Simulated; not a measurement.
in.yaml

```yaml
crystal:
  periodic: [false, false, false]
  atoms:
    - {symbol: C, position_ang: [0.000000, -1.092218, -0.723226]}
    - {symbol: Ge, position_ang: [0.000000, 0.078716, 0.787626]}
    - {symbol: Si, position_ang: [0.000000, 0.341606, -1.702775]}
    - {symbol: H, position_ang: [0.000000, -2.176529, -0.697892]}
basis:
  gaussian: {orbitals: cc-pVDZ}
total_charge: 1
magnetization: {spin_polarized: false, initial_magnetization: 2}
correlation: {method: bccd, electrons: outside_noble_gas}
scf: {lower_state_search: full}
```

```sh
$ dft run in.yaml --threads 1 --pin off --events-out ev --progress --plain --max-ram 2393MiB
```

Output:

```
691 factors; integrals over basis functions are off by at most 6.7e-4 eV
mean field evaluation 1: about -65364.4262 eV, gradient 4.4e1 eV
mean field evaluation 2: about -65364.4336 eV, gradient 4.4e1 eV
mean field evaluation 4: about -65370.7182 eV, gradient 3.3e0 eV
mean field evaluation 8: about -65370.8325 eV, gradient 2.7e-1 eV
mean field evaluation 16: about -65364.4236 eV, gradient 4.4e1 eV
mean field evaluation 32: about -65370.8411 eV, gradient 1.0e-3 eV
mean field evaluation 64: about -65370.8411 eV, gradient 1.5e-2 eV
mean field evaluation 96: about -65370.7754 eV, gradient 4.9e-1 eV
mean field evaluation 128: about -65298.6515 eV, gradient 2.3e2 eV
mean field evaluation 160: about -65370.8411 eV, gradient 3.8e-6 eV
...
cycle   4  -8.02115968 eV  change    4.3e-3 eV  update   5.4e-3
cycle   5  -8.02449819 eV  change   -3.3e-3 eV  update   3.5e-3
cycle   6  -8.02374328 eV  change    7.5e-4 eV  update   1.8e-3
cycle   7  -8.02303235 eV  change    7.1e-4 eV  update   9.1e-4
cycle   8  -8.02339167 eV  change   -3.6e-4 eV  update   5.5e-4
cycle   9  -8.02346076 eV  change   -6.9e-5 eV  update   2.9e-4
cycle  10  -8.02343579 eV  change    2.5e-5 eV  update   1.2e-4
cycle  11  -8.02345852 eV  change   -2.3e-5 eV  update   5.3e-5
cycle  12  -8.02345850 eV  change    1.5e-8 eV  update   2.2e-5
cycle  13  -8.02346157 eV  change   -3.1e-6 eV  update   9.8e-6
Total energy: -65378.86452895 eV, -2402.6289560528 hartree
```

Ran on 1 thread of Intel Xeon Platinum 8488C, shared host: 29 s wall, 0.28 GiB peak host memory.
